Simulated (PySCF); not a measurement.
**Structure revision by computed shifts**

A compound C₅H₁₀O gives the data below (simulated from a calculation) and was assigned the structure `OCC1CCC1`.

$^{13}$C{$^{1}$H} NMR (computed): δ 69.4 (CH2, 2C), 28.5 (CH2, 2C), 25.8 (CH2).

$^{1}$H NMR (300 MHz, computed): δ 3.49 (m, 4H), 1.45 (m, 2H), 1.31 (m, 4H).

Non-relativistic, a single conformation, gas phase, rapidly exchanging positions averaged. PBE0-D3(BJ)/def2-SVP structure; J couplings at B3LYP/pcJ-1 (without the spin–dipole term); NMR shieldings at PBE0/pcSseg-1/GIAO; PySCF 2.14.

References, each an isolated molecule treated in the same way: $^{1}$H (σ = 31.27 ppm) and $^{13}$C (σ = 184.41 ppm) against TMS.

**Question.** Compare with the shifts computed for the proposed structure, pairing carbons in order of shift.

**Answer.** Atom-mapped SMILES (the numbers label the heavy atoms): `[OH:1][CH2:2][CH:3]1[CH2:4][CH2:5][CH2:6]1`. Each H is labelled by its parent atom.

```tsv
atom	computed for proposal	given list	difference
C2	71.9	69.4	+2.5
C3	39.0	69.4	-30.4
C4	26.4	28.5	-2.1
C6	26.4	28.5	-2.1
C5	20.0	25.8	-5.8
```

The rms difference is 13.9 ppm and the largest -30.4 ppm at C3 (sp3 CH in a ring). The proposal also would give 4 carbon signals, not 3. The carbon types in order of shift don't match either: CH2, CH, CH2, CH2, CH2 for the proposal against CH2, CH2, CH2, CH2, CH2 in the data. The proposal doesn't fit.

**Question.** Which isomer fits?

**Answer.** SMILES C1CCOCC1.

- Carbon types of the structure: 5 × CH2, which accounts for all hydrogens.
- δC 69.4: sp3 CH2 bonded to O; the inductive effect lowers its shielding.
- δC 28.5, 25.8: sp3 CH2 in a ring; a saturated carbon with 2 carbon neighbours and no heteroatom attached.
- δH 3.49: hydrogen on an sp3 CH2 bonded to O; its carbon carries O, hence the downfield position.
- δH 1.45, 1.31: hydrogen on an sp3 CH2 in a ring.

Other isomers checked: CCOC1CC1 (rms 15.7 ppm); C=COC(C)C (rms 44.0 ppm).

The shifts were computed for this structure.

Multiplet labels drop couplings under 1 Hz and merge nearly equal ones. Couplings among chemically equivalent protons are left out too, so labels in AA′BB′ or AA′XX′ sets are apparent multiplicities. Unscaled 3J(H,H) at this level run about 10 % above measured values. Shifts are as computed. Against solution values, carbons near 30 ppm lie about +2 ppm off and those near 130 ppm about +5 ppm. Of 1211 compounds with measured shifts, 218 miss one by over three times the rms of a fit or turn the order of signals round; such compounds aren't used in these exercises.

Wall times with 16 atoms in the input: PBE0/pcSseg-1 NMR shielding (4 runs), 11 to 15 s each; B3LYP/pcJ-1 indirect spin-spin coupling, 46 s. They ran on one thread of Arm Neoverse V1 (where recorded). The times give a sense of scale, and aren't a controlled comparison. Some hosts were shared with other jobs, which can slow a run.
